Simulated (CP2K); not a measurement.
# CF4 (tetrafluoromethane) at AM1

What is the vertical singlet–triplet gap of CF4 (tetrafluoromethane) at AM1? 

The calculation is run with CP2K 2026.2.

7 further runs of the same task are left out: 5 that didn't finish, 2 set aside as unsound or not needed.

**1. The molecule**

The species is CF4 (5 atoms), meant as a singlet with charge 0. SMILES: `FC(F)(F)F`. The shape is that of a PBE0-D4/def2-TZVP optimisation.

Bond lengths: F1–C2 1.318 Å, C2–F3 1.318 Å, C2–F4 1.318 Å, C2–F5 1.318 Å. Angles: F1–C2–F3 109.5°, F1–C2–F4 109.5°, F1–C2–F5 109.5°, F3–C2–F4 109.5°, F3–C2–F5 109.5°, F4–C2–F5 109.5°.

**2. A single-point energy at AM1**

molecule.inp reads:

```
&GLOBAL
  PROJECT molecule
  RUN_TYPE ENERGY
  PRINT_LEVEL MEDIUM
&END GLOBAL
&FORCE_EVAL
  METHOD QUICKSTEP
  &DFT
    # Quickstep
    &QS
      METHOD AM1
      EPS_DEFAULT 1.0E-10
      &SE
        &COULOMB
          CUTOFF [angstrom] 50
          RC_RANGE [angstrom] 0
        &END COULOMB
        &EXCHANGE
          CUTOFF [angstrom] 50
          RC_RANGE [angstrom] 0
        &END EXCHANGE
      &END SE
    &END QS
    &POISSON
      PERIODIC NONE
      POISSON_SOLVER ANALYTIC
    &END POISSON
    # self-consistent field
    &SCF
      SCF_GUESS ATOMIC
      EPS_SCF 1.0E-06
      MAX_SCF 80
      ADDED_MOS 2
      &DIAGONALIZATION
        ALGORITHM STANDARD
      &END DIAGONALIZATION
      &MIXING
        METHOD DIRECT_P_MIXING
        ALPHA 0.4
      &END MIXING
    &END SCF
    # extra output
    &PRINT
      &MOMENTS
        PERIODIC F
        REFERENCE COM
        MAX_MOMENT 1
      &END MOMENTS
      &MO ON
        ENERGIES T
        OCCUPATION_NUMBERS T
        NDIGITS 6
        &EACH
          QS_SCF 0
        &END EACH
        ADD_LAST NUMERIC
      &END MO
      &HIRSHFELD OFF
      &END HIRSHFELD
    &END PRINT
  &END DFT
  # structure
  &SUBSYS
    &CELL
      ABC 12 12 12
      PERIODIC NONE
    &END CELL
    &COORD
      UNIT bohr
      F     -1.6064562     0.0478101     1.8698840
      C      0.0188973    -0.0277790    -0.0156847
      F      2.1873580    -0.9473197     0.7938739
      F     -0.8768329    -1.4853247    -1.8258534
      F      0.3715202     2.2733405    -0.9008324
    &END COORD
    &TOPOLOGY
      &CENTER_COORDINATES
      &END CENTER_COORDINATES
    &END TOPOLOGY
  &END SUBSYS
&END FORCE_EVAL
```

Started as:

```
$ OMP_NUM_THREADS=1 cp2k.psmp -i molecule.inp -o molecule.out
```

What it wrote:

```text
CP2K| version string:                                       CP2K version 2026.2
[...]
 GLOBAL| Method name                                                        CP2K
[...]
 GLOBAL| Run type                                                         ENERGY
[...]
                             - Atoms:                                          5
[...]
                             - Spherical basis functions:                     20
[...]
 Number of electrons:                                                         32
[...]
     1 P_Mix/Diag. 0.40E+00    0.0     0.50885136       -71.1100709227 -7.11E+01
[...]
    13 DIIS/Diag.  0.42E-07    0.0     0.00000002       -76.0784478075 -2.30E-07
  *** SCF run converged in    13 steps ***
  Core-core repulsion energy [eV]:                           2841.25888026995653
  Core Hamiltonian energy [eV]:                             -3473.30126854713262
  Two-electron integral energy [eV]:                        -2876.31491644732978
  Electronic energy [eV]:                                   -4911.45872677079751
  Total energy [eV]:                                        -2070.19984650084098
  Atomic reference energy [eV]:                              2060.66520864306358
  Heat of formation [kcal/mol]:                              -219.87398979969035
[...]
 SE_DIPOLE| Moment [Debye]          0.00000536      -0.00039343      -0.00021734
 SE_DIPOLE| Derivative [a.u.]       0.00000000       0.00000000       0.00000000
 ENERGY| Total FORCE_EVAL ( QS ) energy [hartree]            -76.078447807499074
[...]
```

Run time: 0.2 s. Hardware: 1 thread of Arm Neoverse V2, shared host.

**3. The triplet, same level**

job.inp reads:

```
&GLOBAL
   PROJECT job
   RUN_TYPE ENERGY
   PRINT_LEVEL MEDIUM
&END GLOBAL
&FORCE_EVAL
   METHOD Quickstep
   &DFT
      MULTIPLICITY 3
      UKS T
      &QS
         METHOD AM1
         EPS_DEFAULT 1.0E-10
         &SE
            &COULOMB
               CUTOFF [angstrom] 50
               RC_RANGE [angstrom] 0
            &END COULOMB
            &EXCHANGE
               CUTOFF [angstrom] 50
               RC_RANGE [angstrom] 0
            &END EXCHANGE
         &END SE
      &END QS
      &POISSON
         PERIODIC NONE
         POISSON_SOLVER ANALYTIC
      &END POISSON
      &SCF
         SCF_GUESS ATOMIC
         EPS_SCF 1.0E-06
         MAX_SCF 40
         &OT
            MINIMIZER CG
            PRECONDITIONER FULL_SINGLE_INVERSE
         &END OT
         &OUTER_SCF
            EPS_SCF 1.0E-06
            MAX_SCF 10
         &END OUTER_SCF
      &END SCF
      &PRINT
         &MOMENTS
            PERIODIC F
            REFERENCE COM
            MAX_MOMENT 1
         &END MOMENTS
         &MO_CUBES
            NLUMO 3
            NHOMO -1
            WRITE_CUBE F
         &END MO_CUBES
         &HIRSHFELD OFF
         &END HIRSHFELD
      &END PRINT
   &END DFT
   # structure
   &SUBSYS
      &CELL
         ABC 12 12 12
         PERIODIC NONE
      &END CELL
      &COORD
         UNIT bohr
         F     -1.6064562     0.0478101     1.8698840
         C      0.0188973    -0.0277790    -0.0156847
         F      2.1873580    -0.9473197     0.7938739
         F     -0.8768329    -1.4853247    -1.8258534
         F      0.3715202     2.2733405    -0.9008324
      &END COORD
      &TOPOLOGY
         &CENTER_COORDINATES
         &END CENTER_COORDINATES
      &END TOPOLOGY
   &END SUBSYS
&END FORCE_EVAL
```

Started as:

```
$ OMP_NUM_THREADS=1 cp2k.psmp -i job.inp -o job.out
```

What it wrote:

```text
CP2K| version string:                                       CP2K version 2026.2
[...]
 GLOBAL| Method name                                                        CP2K
[...]
 GLOBAL| Run type                                                         ENERGY
[...]
                             - Atoms:                                          5
[...]
                             - Spherical basis functions:                     20
[...]
 Number of electrons:                                                         17
[...]
     1 OT CG       0.80E-01    0.0     0.19242285       -71.4664094645 -7.15E+01
[...]
    24 OT CG       0.36E+00    0.0     0.00000066       -75.8402033445 -1.92E-10
  *** SCF run converged in    24 steps ***
  Core-core repulsion energy [eV]:                           2841.25888026995653
  Core Hamiltonian energy [eV]:                             -3437.83266357744469
  Two-electron integral energy [eV]:                        -2934.28620331726461
  Electronic energy [eV]:                                   -4904.97576523607677
  Total energy [eV]:                                        -2063.71688496612069
  Atomic reference energy [eV]:                              2060.66520864306358
  Heat of formation [kcal/mol]:                               -70.37333339099881
[...]
 SE_DIPOLE| Moment [Debye]          0.93046717       1.36432000       1.59562806
 SE_DIPOLE| Derivative [a.u.]       0.00000000       0.00000000       0.00000000
 *** WARNING in qs_scf_post_se.F:140 :: Printing of MO cube files not ***
 *** implemented for Semi-Empirical method.                           ***
 ENERGY| Total FORCE_EVAL ( QS ) energy [hartree]            -75.840203344487009
[...]
```

It took 1.5 s on 1 thread of Arm Neoverse V2, shared host.

**4. What came out**

At AM1:

| quantity | value |
| --- | --- |
| singlet: total energy | -76.07845 Eh |
| singlet: dipole moment | 0.00 D |
| singlet: HOMO energy | -15.37 eV |
| singlet: LUMO energy | 1.62 eV |
| singlet: HOMO–LUMO gap | 16.99 eV |
| singlet: heat of formation | -219.9 kcal/mol |
| triplet: total energy | -75.84020 Eh |
| triplet: dipole moment | 2.30 D |
| triplet: heat of formation | -70.4 kcal/mol |
| vertical energy of the triplet above the singlet | 6.483 eV |

What this shows: At this shape the triplet lies 6.48 eV (150 kcal/mol) above the singlet.
